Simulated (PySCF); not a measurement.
Isomers of C5H9N, mass 83.073 u with the commonest isotopes. Method: PBE0-D3(BJ)/def2-SVP geometry optimisation, gas phase in PySCF 2.14.0. One conformer each, none proved a minimum here; rigid rotors.

Task: Order these by dipole moment, smallest first.
A. `[CH:1]#[C:2][CH2:3][N:4]([CH3:5])[CH3:6]` with C2–C3–N4–C5 -62°
B. `[CH3:1][C@H:2]1[CH:3]=[N:4][CH2:5][CH2:6]1` with C1–C2–C3–N4 138°, C3–N4–C5–C6 -14°, N4–C5–C6–C2 21°, C1–C2–C6–C5 -144°
C. `[CH:1]#[C:2][CH2:3][C@H:4]([CH3:5])[NH2:6]` with C2–C3–C4–C5 -177°, C3–C4–N6–H -57° and -174°

Result: A (0.83 D), C (1.19 D), B (2.18 D).

Task: Order these by rotational constant C, smallest first.
A. `[CH3:1][C@H:2]1[CH:3]=[N:4][CH2:5][CH2:6]1` with C1–C2–C3–N4 138°, C3–N4–C5–C6 -14°, N4–C5–C6–C2 21°, C1–C2–C6–C5 -144°
B. `[CH:1]#[C:2][CH2:3][C@H:4]([CH3:5])[NH2:6]` with C2–C3–C4–C5 -177°, C3–C4–N6–H -57° and -174°
C. `[CH:1]#[C:2][CH2:3][N:4]([CH3:5])[CH3:6]` with C2–C3–N4–C5 -62°

Result: B (1771 MHz), C (1823 MHz), A (2435 MHz).

Task: Order these by rotational constant B, largest first.
A. `[CH3:1][C@H:2]1[CH:3]=[N:4][CH2:5][CH2:6]1` with C1–C2–C3–N4 138°, C3–N4–C5–C6 -14°, N4–C5–C6–C2 21°, C1–C2–C6–C5 -144°
B. `[CH:1]#[C:2][CH2:3][C@H:4]([CH3:5])[NH2:6]` with C2–C3–C4–C5 -177°, C3–C4–N6–H -57° and -174°
C. `[CH:1]#[C:2][CH2:3][N:4]([CH3:5])[CH3:6]` with C2–C3–N4–C5 -62°

Result: A (3237 MHz), C (2163 MHz), B (2097 MHz).

| SMILES | point group | Ia (u·Å²) | Ib (u·Å²) | Ic (u·Å²) | κ | μa (D) | μb (D) | μc (D) |
| --- | --- | --- | --- | --- | --- | --- | --- | --- |
| C[C@H]1C=NCC1 | C1 | 72.03 | 156.13 | 207.57 | -0.65 | 1.72 | 1.22 | 0.55 |
| C#CC[C@H](C)N | C1 | 63.83 | 240.99 | 285.43 | -0.89 | 0.43 | 0.17 | 1.10 |
| C#CCN(C)C | C1 | 62.06 | 233.63 | 277.23 | -0.89 | 0.63 | 0.11 | 0.54 |

Time and hardware: 3 timed runs behind this (PBE0-D3(BJ)/def2-SVP geometry optimisation; inputs of 15 atoms) took 22 s to 2.5 min of wall time each, on one thread of AMD EPYC 9R14 (where recorded). Some hosts were shared with other jobs.
